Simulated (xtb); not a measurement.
# C6H10 (3-methylcyclopentene) at GFN1-xTB

Wanted: a structure relaxation of C6H10 (3-methylcyclopentene). 

Program for the calculation: xtb 6.7.1.

5 further runs of the same task are left out: 5 set aside as unsound or not needed.

## (1) The molecule

C6H10 has 16 atoms, charge 0, and is taken as a singlet. As SMILES, `CC1C=CCC1`. All atoms were displaced at random from a relaxed shape. The run starts from this shape.

Bond lengths: C1–C2 1.628 Å, C2–C3 1.526 Å, C3–C4 1.371 Å, C4–C5 1.465 Å, C2–C6 1.480 Å, C5–C6 1.576 Å, C1–H7 1.122 Å, C1–H8 1.076 Å, C1–H9 1.030 Å, C2–H10 1.050 Å, C3–H11 1.199 Å, C4–H12 0.959 Å, C5–H13 0.960 Å, C5–H14 1.178 Å, C6–H15 1.099 Å, C6–H16 1.007 Å. Some angles: C1–C2–C3 109.6°, C1–C2–C6 115.0°, C3–C2–C6 110.9°, C2–C3–C4 106.5°, C3–C4–C5 113.1°, C4–C5–C6 106.9°, C2–C6–C5 102.5°, C1–C2–H10 100.1°, C3–C2–H10 107.5°, C6–C2–H10 113.0°.

## (2) A geometry optimisation at GFN1-xTB

input.inp

```
$chrg 0
$spin 0
$end
```

struc.tmol

```
$coord
     -0.984528413669     -0.826641795956      3.548508819561  c
      0.590407133117      0.461017585364      1.241096529609  c
      1.979941649815     -1.583892848616     -0.243283341284  c
      1.319784725439     -1.269083373515     -2.727895249942  c
     -0.425112788996      0.841778502215     -3.130690373406  c
     -0.924548506473      2.075694072550     -0.466856839089  c
      0.087362038741     -2.183011619168      4.776339471775  h
     -2.378125841535     -1.743612500670      2.387366602285  h
     -1.956924785617      0.539649089409      4.535021445661  h
      1.946890339896      1.478635103475      2.270676014089  h
      3.183111376103     -3.302277505522      0.614614524773  h
      2.034800399213     -2.418660466909     -3.933464928409  h
      0.205583305098      2.059895962148     -4.317532865977  h
     -2.386346150177      0.062776701860     -3.842134464805  h
      0.024793206755      3.918006968709     -0.610457127299  h
     -2.736569092854      2.216913305843      0.097320895418  h
$end
```

Launch:

```
$ xtb -I input.inp --gfn 1 -o tight --parallel 1 -- struc.tmol > struc.out 2> xtb.err
```

Standard output:

```text
* xtb version 6.7.1
[...]
          :  # basis functions                  44          :
[...]
          :  # electrons                        34          :
[...]
          :  Hamiltonian                  GFN1-xTB          :
[...]
          :  net charge                          0          :
          :  unpaired electrons                  0          :
[...]
   *** convergence criteria satisfied after 9 iterations ***
[...]
   *** GEOMETRY OPTIMIZATION CONVERGED AFTER 10 ITERATIONS ***
[...]
   *** convergence criteria satisfied after 3 iterations ***
[...]
         ::                     SUMMARY                     ::
         :::::::::::::::::::::::::::::::::::::::::::::::::::::
         :: total energy             -18.070140108451 Eh    ::
         :: gradient norm              0.000304916981 Eh/a0 ::
         :: HOMO-LUMO gap              5.073744823294 eV    ::
         ::.................................................::
         :: SCC energy               -18.341872078802 Eh    ::
         :: -> electrostatic           0.000470300295 Eh    ::
         :: repulsion energy           0.277801992365 Eh    ::
         :: dispersion energy         -0.006070022014 Eh    ::
         :: halogen bond corr.         0.000000000000 Eh    ::
         :: add. restraining           0.000000000000 Eh    ::
         :: total charge               0.000000000000 e     ::
         :::::::::::::::::::::::::::::::::::::::::::::::::::::
[...]
        17        2.0000           -0.4189913             -11.4013 (HOMO)
        18                         -0.2325346              -6.3276 (LUMO)
[...]
     #   Z sym  total        # sym  WBO       # sym  WBO       # sym  WBO
 ---------------------------------------------------------------------------
     1   6 c    3.997 --     2 c    0.996     8 h    0.988     9 h    0.987
                             7 h    0.986
     2   6 c    3.995 --     3 c    1.010     1 c    0.996     6 c    0.991
                            10 h    0.965
     3   6 c    3.994 --     4 c    1.935     2 c    1.010    11 h    0.973
     4   6 c    3.994 --     3 c    1.935     5 c    1.020    12 h    0.973
     5   6 c    3.999 --     4 c    1.020     6 c    1.002    13 h    0.970
                            14 h    0.968
     6   6 c    3.998 --     5 c    1.002     2 c    0.991    15 h    0.982
                            16 h    0.982
     7   1 h    1.005 --     1 c    0.986
     8   1 h    1.006 --     1 c    0.988
     9   1 h    1.006 --     1 c    0.987
[...]
          | TOTAL ENERGY              -18.070140108451 Eh   |
          | GRADIENT NORM               0.000304916981 Eh/α |
          | HOMO-LUMO GAP               5.073744823294 eV   |
           -------------------------------------------------
[...]
```

Standard error:

```text
normal termination of xtb
```

Wall time 0.25 s (1 thread of Intel Xeon Platinum 8259CL at 2.50GHz (Skylake/Cascade Lake), shared host).

Step by step:

```
step  energy from the first frame kept (eV)
   0                                 0.0000
   1                                -1.7077
   2                                -1.9566
   3                                -1.9749
   4                                -1.9802
   5                                -1.9823
   6                                -1.9833
   7                                -1.9835
   8                                -1.9835
   9                                -1.9835
```

After the run. Bond lengths: C1–C2 1.533 Å, C2–C3 1.508 Å, C3–C4 1.324 Å, C4–C5 1.504 Å, C2–C6 1.548 Å, C5–C6 1.543 Å, C1–H7 1.091 Å, C1–H8 1.091 Å, C1–H9 1.090 Å, C2–H10 1.098 Å, C3–H11 1.082 Å, C4–H12 1.082 Å, C5–H13 1.094 Å, C5–H14 1.095 Å, C6–H15 1.093 Å, C6–H16 1.093 Å. Some angles: C1–C2–C3 111.3°, C1–C2–C6 112.7°, C3–C2–C6 103.8°, C2–C3–C4 112.6°, C3–C4–C5 112.5°, C4–C5–C6 104.2°, C2–C6–C5 106.6°, C1–C2–H10 108.2°, C3–C2–H10 110.3°, C6–C2–H10 110.5°.

## (3) What came out

Level: GFN1-xTB.

```
               quantity          value
total energy at the end   -18.07014 Eh
          dipole moment         0.28 D
            HOMO energy      -11.40 eV
            LUMO energy       -6.33 eV
          HOMO–LUMO gap        5.07 eV
      dispersion energy  -15.94 kJ/mol
```

**Reading.** At the final geometry: Bond lengths: C1–C2 1.533 Å, C2–C3 1.508 Å, C3–C4 1.324 Å, C4–C5 1.504 Å, C2–C6 1.548 Å, C5–C6 1.543 Å, C1–H7 1.091 Å, C1–H8 1.091 Å, C1–H9 1.090 Å, C2–H10 1.098 Å, C3–H11 1.082 Å, C4–H12 1.082 Å, C5–H13 1.094 Å, C5–H14 1.095 Å, C6–H15 1.093 Å, C6–H16 1.093 Å. Some angles: C1–C2–C3 111.3°, C1–C2–C6 112.7°, C3–C2–C6 103.8°, C2–C3–C4 112.6°, C3–C4–C5 112.5°, C4–C5–C6 104.2°, C2–C6–C5 106.6°, C1–C2–H10 108.2°, C3–C2–H10 110.3°, C6–C2–H10 110.5°. The optimisation took 10 steps and changed the energy by -1.984 eV.
